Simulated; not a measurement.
## What a trial cell of YF₃ relaxes into

Theory: DFT PBE, scalar-relativistic, plane waves, PAW. Cutoff 420 eV, Γ-centred k mesh, Gaussian smearing, no spin polarisation in the final step.

The start puts YF₃ on the TiAl3 (D0_22) structure type (I4/mmm, No. 139), with Y in place of Ti, F in place of Al, at a guessed volume.

```
Y F
1.0
    -1.82220    1.82220    4.07037
     1.82220   -1.82220    4.07037
     1.82220    1.82220   -4.07037
Y F
1 3
Direct
  0.00000 0.00000 0.00000
  0.50000 0.50000 0.00000
  0.25000 0.75000 0.50000
  0.75000 0.25000 0.50000
```

Cell and atoms relax at zero pressure; the relaxation can't lower the symmetry of the start. After a coarse first stage the cell is made exact in the group found at 0.06 Å.

Formation energies are uncorrected and refer to the elements' standard structures at the same level (F₂ as a molecule).

**Question.** Describe the relaxed structure.

**Answer.** It keeps I4/mmm (No. 139). The result has the TiAl3 (D0_22) structure. Conventional cell: a = 3.673 Å, c = 6.434 Å. Y is coordinated by 8 F at 2.44 Å and 4 F at 2.60 Å; around F on Wyckoff site b (1 atom of the primitive cell) lie 8 F at 2.44 Å and 4 Y at 2.60 Å; around F on Wyckoff site d (2 atoms of the primitive cell) lie 4 F at 2.44 Å, 4 Y at 2.44 Å and 4 F at 2.60 Å.

Space group I4/mmm (No. 139). a = 3.673 Å, b = 3.673 Å, c = 6.434 Å, α = 90.00°, β = 90.00°, γ = 90.00°
```tsv
atom	site	symmetry	x	y	z
Y	2a	4/mmm	0.0000	0.0000	0.0000
F	2b	4/mmm	0.5000	0.5000	0.0000
F	4d	-4m2	0.5000	0.0000	0.2500
```

**Question.** What are its volume, energy, density and gap?

**Answer.** The volume per atom is 10.85 Å³ and the density is 5.58 g/cm³. The energy over the elements is -3.795 eV/atom. The gap on the 10×10×10 mesh is 5.04 eV.

The final run used a 10×10×10 mesh on its 4-atom cell and 0.02 eV smearing. A structure relaxed within its symmetry needn't be a true minimum. The steps took of the order of 17 core-seconds in all.